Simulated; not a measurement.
`C=C(O)CO` + `FCS` → `C=C(O)SCF` + CH₃OH  (substitution at a C–C bond)

Gas-phase electronic energies from the program, PBE0-D4/def2-TZVP geometries. CCSD(T)/CBS is the MP2 limit (def2-TZVPP, def2-QZVPP) plus CCSD(T) − MP2 in def2-TZVPP, frozen cores. This one scheme is used for every species. One conformer a species, not always the lowest.

```tsv
level	ΔE (eV)
CCSD/def2-TZVPP	0.25
CCSD(T)/def2-TZVPP	0.22
```

Question: What does CCSD(T)/CBS give? (Estimate.)

Answer: The calculation gave: +0.18 eV. The listed levels differ from it by 0.07, 0.04 eV.

Largest T1 diagnostic among the species: 0.013.

From PBE to PBE0 (25 % exact exchange), in def2-TZVPP and without D4, ΔE moves by +0.05 eV. The D4 term adds −0.04 eV with B3LYP and −0.02 eV with PBE0; it sums over pairs of atoms, weighted by their polarisabilities, and B3LYP, whose exchange is more repulsive, gets the larger term. In def2-TZVPP, CCSD(T) changes the Hartree–Fock value by −0.10 eV (the triples alone add −0.04 eV) and MP2 changes it by −0.15 eV.

B3LYP here is the variant with VWN-RPA as its local correlation; programs differ in this.

CCSD(T)/CBS has its own doubt, a few kJ/mol and more with outer-core shells, so smaller differences from it don't rank the levels.

Wall times of runs on species here (6 to 11 atoms): PBE0-D4/def2-TZVPP single point (4 runs), 1.2 to 2.3 s each on 2 to 4 threads; CCSD(T)/def2-QZVPP single point, 87 s on 2 threads. They ran on various Arm Neoverse and Intel Xeon processors (where recorded). Some hosts were shared, and the program was a development build.
